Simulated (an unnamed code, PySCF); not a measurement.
System: lead atom, Pb, net charge 0, triplet state.

Wanted: ionisation energy (to the doublet state of charge +1; each state is the SCF solution reached for its spin), in eV. Valence correlation only, unless marked. UHF or UKS for open shells. No spin-orbit coupling. The frozen core is the preceding noble-gas configuration, with the filled d and f shells of earlier blocks. In def2 rows, elements after Kr have scalar-relativistic effective core potentials. Basis-set limits of correlation are two-point, X^-3; Hartree-Fock from the larger set. The bracket is a focal-point correction in the basis named.

```csv
level,program,ionisation energy (eV),minus last row
HF/def2-QZVPPD,unnamed code,6.56,-0.36
wB97X-V/def2-TZVPD,unnamed code,6.84,-0.08
B2PLYP/def2-TZVPD,unnamed code,6.88,-0.04
SCS-MP2/def2-SVPD,unnamed code,6.71,-0.21
SCS-MP2/def2-TZVPPD,unnamed code,6.76,-0.16
"RI-MP2/CBS(def2-TZVPPD,def2-QZVPPD)+[CCSD(T)-MP2]/def2-SVPD",unnamed code,6.91,-0.01
"CCSD(T)/CBS(def2-TZVPPD,def2-QZVPPD)",unnamed code,6.92,0.00
```

For comparison, minus the highest occupied orbital energy (PySCF): 3.60 eV at M06-L/def2-TZVPD, 5.71 eV at M06-2X/def2-TZVPD, 4.79 eV at PBE0/def2-TZVPD.

The unnamed code is a first-principles code.
